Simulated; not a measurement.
System: PH₂, charge 0, doublet. PH2 (SMILES [PH2], doublet).
wB97X-D3(BJ)/def2-SVP geometry:
```
P
H 1 1.4289
H 1 1.4289 2 91.93
```
Charge 0, spin multiplicity 2.

Hartree-Fock and MP2 correlation energies in hartree. Radicals and triplets start from unrestricted determinants; spin-orbit coupling is neglected. Cores are frozen in correlated methods. No relativity.

```json
[
 {"basis": "cc-pV(T+d)Z", "X": "3", "E(HF)": "-341.88859", "E(corr, MP2)": "-0.13721"},
 {"basis": "cc-pV(Q+d)Z", "X": "4", "E(HF)": "-341.89205", "E(corr, MP2)": "-0.14735"},
 {"basis": "cc-pV(5+d)Z", "X": "5", "E(HF)": "-341.89270", "E(corr, MP2)": "withheld"}
]
```

Q: Fit E(corr) = E∞ + A/X³ to X = 3 and 4, predict X = 5, and compare with the run.

A: A = (-0.13721 - (-0.14735))/(1/27 - 1/64) = 0.4736; E∞ = -0.14735 - A/64 = -0.15475; at X = 5, E∞ + A/125 = -0.15096. The run gave -0.15164, 0.68 mEh below the prediction. The same form on X = 4 and 5 gives E∞ = -0.15614, 1.39 mEh below the first estimate.
